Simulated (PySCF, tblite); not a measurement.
# AsH₅Se, a complex of two parts: NMR shifts, interaction energy, infrared bands, spin-spin couplings and electronic excitations, part 3 of 3

tblite 0.8.0 and PySCF 2.14.0. Atoms count from 0, parts from 1. The steps go on from the part before.

## (8) TDDFT and polarisability: CAM-B3LYP/def2-TZVPD

What the job is given:

```
{"job": {"kind": "uv", "xc": "CAM-B3LYP", "basis": "def2-TZVPD", "nstates": 6, "ntriplets": 2}, "charge": 0, "multiplicity": 1, "parts": [{"atoms": "0-2", "charge": 0, "multiplicity": 1}, {"atoms": "3-6", "charge": 0, "multiplicity": 1}]}
Se     0.472832    -0.291297     0.602243
H     -0.325680     0.900241     0.909778
H     -0.124843    -0.380733    -0.736199
As    -1.522593    -0.349742    -3.531544
H     -2.342806    -0.065468    -2.281158
H     -0.822547    -1.528881    -2.870352
H     -0.426994     0.614894    -3.100492
```

Level: TDDFT CAM-B3LYP/def2-TZVPD, vertical, gas phase, core orbitals frozen in the response.

The program printed:

```text
coarse grid: 27024 points
cycle   1  E = -4640.6307899443  dE = -1.897e+00  |g| = 4.877e-01  |ddm| = 1.884e+00
cycle   2  E = -4640.6448198925  dE = -1.403e-02  |g| = 3.737e-01  |ddm| = 4.537e-01
cycle   3  E = -4640.6553065476  dE = -1.049e-02  |g| = 3.409e-02  |ddm| = 1.982e-01
cycle   4  E = -4640.6554639933  dE = -1.574e-04  |g| = 9.090e-03  |ddm| = 3.123e-02
cycle   5  E = -4640.6554854752  dE = -2.148e-05  |g| = 1.411e-03  |ddm| = 1.027e-02
cycle   6  E = -4640.6554864756  dE = -1.000e-06  |g| = 3.954e-04  |ddm| = 2.699e-03
final grid: 53008 points
cycle   7  E = -4640.6555147333  dE = -8.411e-08  |g| = 2.779e-04  |ddm| = 1.905e-03
cycle   8  E = -4640.6555147434  dE = -1.012e-08  |g| = 2.298e-04  |ddm| = 4.480e-04
cycle   9  E = -4640.6555147497  dE = -6.328e-09  |g| = 1.888e-05  |ddm| = 1.361e-04
cycle  10  E = -4640.6555147499  dE = -1.592e-10  |g| = 7.518e-06  |ddm| = 3.579e-05
converged SCF energy = -4640.6555147499

Static polarisability (au): isotropic 67.779, principal 62.255 62.788 78.293

Singlet excitations
state   eV       nm        f      main configurations
  1   5.2678    235.4   0.00264   H->L+2 0.37, H->L+1 0.30, H->L+3 0.13
  2   5.6377    219.9   0.04286   H->L 0.69, H->L+1 0.22
  3   6.7425    183.9   0.21351   H-1->L 0.72, H-1->L+2 0.15
  4   6.9531    178.3   0.00005   H->L+1 0.40, H->L+3 0.28, H->L+2 0.11
  5   7.0124    176.8   0.00022   H->L+2 0.38, H->L+3 0.36, H->L+5 0.13
  6   7.0585    175.7   0.06495   H-1->L+3 0.39, H-1->L+5 0.24, H-1->L+2 0.22

Triplet excitations (Tamm-Dancoff, eV): 4.8054 5.2233

== part 1 alone, relaxed ==
coarse grid: 12280 points
cycle   1  E = -2402.8594818955  dE = -9.835e-01  |g| = 3.010e-01  |ddm| = 1.212e+00
cycle   2  E = -2402.8691950874  dE = -9.713e-03  |g| = 1.818e-01  |ddm| = 2.714e-01
cycle   3  E = -2402.8728242036  dE = -3.629e-03  |g| = 8.779e-03  |ddm| = 9.454e-02
cycle   4  E = -2402.8728507314  dE = -2.653e-05  |g| = 4.592e-03  |ddm| = 1.283e-02
cycle   5  E = -2402.8728553295  dE = -4.598e-06  |g| = 1.622e-03  |ddm| = 5.336e-03
final grid: 23824 points
cycle   6  E = -2402.8728737566  dE = -3.782e-07  |g| = 1.421e-03  |ddm| = 2.211e-03
cycle   7  E = -2402.8728738544  dE = -9.781e-08  |g| = 1.346e-03  |ddm| = 1.657e-03
cycle   8  E = -2402.8728740587  dE = -2.042e-07  |g| = 5.713e-05  |ddm| = 7.400e-04
cycle   9  E = -2402.8728740598  dE = -1.182e-09  |g| = 1.236e-05  |ddm| = 5.765e-05
cycle  10  E = -2402.8728740600  dE = -1.542e-10  |g| = 3.681e-07  |ddm| = 2.777e-05
converged SCF energy = -2402.8728740600

Static polarisability (au): isotropic 31.472, principal 31.178 31.212 32.025

Singlet excitations
state   eV       nm        f      main configurations
  1   5.2640    235.5   0.00000   H->L+1 0.92
  2   5.5528    223.3   0.05207   H->L 0.97
  3   7.0770    175.2   0.00000   H->L+2 0.92
  4   7.1864    172.5   0.00153   H->L+3 0.98
  5   7.5162    165.0   0.00154   H->L+4 0.97
  6   7.9956    155.1   0.11925   H->L+5 0.72, H->L+6 0.25

Triplet excitations (Tamm-Dancoff, eV): 4.7911 5.1291

== part 2 alone, relaxed ==
coarse grid: 14752 points
cycle   1  E = -2237.7715997143  dE = -9.270e-01  |g| = 3.812e-01  |ddm| = 1.512e+00
cycle   2  E = -2237.7762408359  dE = -4.641e-03  |g| = 3.217e-01  |ddm| = 3.221e-01
cycle   3  E = -2237.7824443664  dE = -6.204e-03  |g| = 1.800e-02  |ddm| = 1.540e-01
cycle   4  E = -2237.7825232158  dE = -7.885e-05  |g| = 5.600e-03  |ddm| = 2.395e-02
cycle   5  E = -2237.7825348709  dE = -1.166e-05  |g| = 4.999e-04  |ddm| = 7.675e-03
cycle   6  E = -2237.7825350725  dE = -2.017e-07  |g| = 1.034e-04  |ddm| = 1.301e-03
final grid: 29192 points
cycle   7  E = -2237.7825640169  dE = -5.939e-09  |g| = 7.686e-05  |ddm| = 2.850e-04
cycle   8  E = -2237.7825640174  dE = -5.443e-10  |g| = 7.716e-05  |ddm| = 1.193e-04
cycle   9  E = -2237.7825640179  dE = -4.575e-10  |g| = 4.219e-06  |ddm| = 3.922e-05
converged SCF energy = -2237.7825640179

Static polarisability (au): isotropic 35.334, principal 34.974 34.974 36.054

Singlet excitations
state   eV       nm        f      main configurations
  1   6.7429    183.9   0.14911   H->L 0.98
  2   7.0902    174.9   0.07377   H->L+1 0.87
  3   7.0903    174.9   0.07377   H->L+2 0.87
  4   9.0599    136.8   0.00000   H-1->L+2 0.49, H-2->L+1 0.49
  5   9.1519    135.5   0.00000   H->L+3 0.74, H-1->L 0.15
  6   9.1520    135.5   0.00000   H->L+4 0.74, H-2->L 0.15

Triplet excitations (Tamm-Dancoff, eV): 5.8645 5.8645
```

Run time: 14 s. Hardware: 1 thread of Arm Neoverse V2, shared host; peak memory 0.85 GiB.

The orbitals next to the gap, with their largest atomic shares:

| orbital | eV | atoms |
| --- | --- | --- |
| HOMO−3 | -11.87 | As3 48 %, H4 30 %, H6 12 % |
| HOMO−2 | -11.39 | Se0 73 %, H1 13 %, H2 12 % |
| HOMO−1 | -9.30 | As3 69 %, H4 9 %, H6 9 % |
| HOMO | -8.40 | Se0 86 %, H2 7 %, H1 7 % |
| LUMO | 0.36 | Se0 40 %, As3 28 %, H1 10 % |
| LUMO+1 | 0.90 | Se0 76 %, H2 7 %, As3 6 % |
| LUMO+2 | 1.00 | Se0 46 %, As3 26 %, H1 11 % |

With each of the 6 states as a Gaussian band of 0.4 eV half-width at 1/e, the curve within the window shown has maxima at 220 nm (ε 1,800), 182 nm (ε 10,000) L/(mol cm). Beyond the last state computed it falls off for lack of states. The curve at chosen wavelengths:

nm, ε (L/mol/cm) and a bar:
```
      168       2310 #######
      172       4880 ###############
      176       7873 ########################
      180       9931 ##############################
      184       9913 ##############################
      187       8551 ##########################
      191       5858 ##################
      195       3361 ##########
      199       1767 #####
      203       1103 ###
      207       1076 ###
      211       1346 ####
      215       1639 #####
      218       1766 #####
      222       1751 #####
      226       1550 #####
      230       1242 ####
      234        913 ###
      238        624 ##
      242        402 #
      246        248 #
      249        168 
      253         97 
      257         55 
      261         30 
      265         16
```

Further results of this job:

| property | computed |
| --- | --- |
| dipole moment (D) | 0.73 |
| polarisability (Å³) | 10.04 |
| HOMO–LUMO gap (eV) | 8.76 |
| −ε(HOMO) (eV) | 8.40 |

What binding changes (parts relaxed alone, same level, their own basis):

| part | S1 alone (eV) | f | α alone (Å³) |
| --- | --- | --- | --- |
| 1 | 5.26 | 0.000 | 4.66 |
| 2 | 6.74 | 0.149 | 5.24 |

## (9) Outcome

What follows sums up all 3 parts.

| quantity | value |
| --- | --- |
| binding energy (GFN2-xTB) | -1.84 kcal/mol |
| rotational constants (main isotopes) | 72.32, 0.61, 0.61 GHz |
| shieldings of H, Se, As (PBE0/pcSseg-2) | H6 28.8, H5 28.9, H4 28.9, H2 29.3, H1 30.2, Se0 2091.4, As3 1886.5 ppm |
| largest proton shift on binding | H2, +0.78 ppm |
| interaction energy, CCSD(T) limit estimate | -1.00 kcal/mol |
| MP2/aug-cc-pVQZ | -1.11 kcal/mol |
| T1 diagnostic | 0.0083 |
| strongest single infrared mode (PBE0-D3(BJ)/def2-TZVPD) | 2212 cm⁻¹ |
| largest coupling of the table (B3LYP/pcSseg-1+pcJ-1) | ²J(H,H) H4–H6, -12.5 Hz |
| lowest singlet (CAM-B3LYP/def2-TZVPD) | 5.27 eV (235 nm), f = 0.003 |
| brightest single state of those computed | state 3, 6.74 eV, f = 0.214 |
| lowest triplet | 4.81 eV |

In the structure that the search hands on, at its xTB geometry, the leading contact, judged by the atoms' radii, is H2···H5 (inside the van der Waals sum, 2.28 Å). A later relaxation moves these distances. The optimisation took 3 steps and gained 0.055 eV; among the close pairs (by a distance rule), As3–H6 changed most, from 1.480 to 1.522 Å. At PBE0/pcSseg-2: Shielding is most anisotropic at Se0 (span 738 ppm, paramagnetic term -909 ppm). On binding (GIAO PBE0/pcSseg-2 NMR shielding, non-relativistic, gas phase), H2 moves most among the protons, 0.78 ppm downfield. The estimate adds CCSD(T) less MP2 in the small basis (+0.17 kcal/mol) to extrapolated MP2. Hartree-Fock gives 1.12 against -1.00 kcal/mol, so correlation carries all of the binding. No mode is imaginary at PBE0-D3(BJ)/def2-TZVPD; the softest lies at 39 cm⁻¹. Of the pairs tabulated at B3LYP/pcSseg-1+pcJ-1, H4–H6 couples most strongly (-12.5 Hz; Fermi contact -12.1 Hz). The lowest singlet, at 5.27 eV, is HOMO→LUMO+2 0.37, HOMO→LUMO+1 0.30 and is weak; of the 6 states computed, the strongest absorption comes from state 3 at 6.74 eV. The lowest triplet lies 0.46 eV below the lowest singlet (triplets in Tamm-Dancoff, singlets in full TDDFT). Spin-orbit coupling is left out, which matters for shieldings and couplings at and beside the heavy atoms.
